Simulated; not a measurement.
Isomers of C₄H₅F, relaxed with PBE0-D4/def2-TZVP; electronic energies, one conformer each and not always the lowest. Functionals use def2-TZVPP; CBS adds triple-zeta CCSD(T) − MP2 to the MP2 limit of def2-TZVPP and def2-QZVPP.

Problem. Order them by energy at frozen-core CCSD(T)/CBS, lowest first. (An estimate is asked.)
A. `C=CC(=C)F`
B. `CC1(F)C=C1`
C. `C#CC(C)F`
D. `CC1C=C1F`
E. `CC1=C(F)C1`
F. `C=C1CC1F`
G. `C=C/C=C\F`

Solution. A (0.0 kJ/mol), G (9.2 kJ/mol), C (70.9 kJ/mol), F (106.7 kJ/mol), B (116.0 kJ/mol), E (160.7 kJ/mol), D (171.7 kJ/mol).

Problem. How do B2PLYP, ωB97M-V, HF/CBS(def2), MP2/CBS(def2) place them (kJ/mol, against `C=CC(=C)F`)? (Estimate.)

Solution. The calculation gave: 
| isomer | B2PLYP | ωB97M-V | HF/CBS(def2) | MP2/CBS(def2) |
| --- | --- | --- | --- | --- |
| `CC1=C(F)C1` | 160.3 | 152.4 | 177.3 | 146.7 |
| `CC1C=C1F` | 174.7 | 164.6 | 192.4 | 158.6 |
| `C=C1CC1F` | 108.4 | 97.4 | 115.7 | 99.8 |
| `C#CC(C)F` | 73.4 | 74.2 | 71.9 | 59.0 |
| `C=C/C=C\F` | 8.6 | 10.5 | 9.3 | 8.9 |
| `CC1(F)C=C1` | 122.4 | 109.1 | 131.6 | 102.4 |

Wall times of runs on species here (10 atoms): PBE0-D4/def2-TZVPP single point (7 runs), 1.9 to 4 s each; PBE0-D4/def2-TZVP vibrational analysis (6 runs), 92 s to 4.7 min each. They ran on 2 to 4 threads of Arm Neoverse V1 or Intel Xeon Platinum 8259CL (where recorded). Some hosts were shared, so the times are rough. The program was a development build.
